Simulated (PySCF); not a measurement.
Gas-phase reaction: AlCl3.H2O + 2 AlH + 2 O2 → 3 AlOCl + 2 H2O

Method: PySCF energies plus ideal-gas RRHO corrections (1 bar). † marks an energy on the PBE0/def2-TZVP geometry and frequencies. MP2 and CCSD(T) freeze the core. Open shells (unrestricted): O2 (multiplicity 3); the rest are closed-shell singlets. B3LYP is the form with VWN-RPA correlation. Adducts (AlCl3.H2O) have no counterpoise correction, and HF, PBE, BLYP, B3LYP and PBE0 lack dispersion. AlCl3.H2O: computed as isolated molecules; such fragments, hydroxides, amides, oligomers or adducts are transient or little studied in the gas. MP2 isn't extrapolated to the basis-set limit. CCSD(T) isn't extrapolated to the basis-set limit. Warning, large T1 diagnostic: AlOCl (CCSD(T)/def2-TZVPP†).

```tsv
level	ΔH°(298 K), kJ
B3LYP/def2-TZVP†	(withheld)
CCSD(T)/def2-TZVPP†	-700
MP2/def2-SVP†	(withheld)
PBE/def2-TZVP†	(withheld)
PBE0/def2-QZVP†	-644
ωB97M-V/def2-TZVP†	-644
```

### Question
What belongs in the gaps?

### Answer

- B3LYP/def2-TZVP†, ΔH°(298 K), kJ: -660
- MP2/def2-SVP†, ΔH°(298 K), kJ: -655
- PBE/def2-TZVP†, ΔH°(298 K), kJ: -673
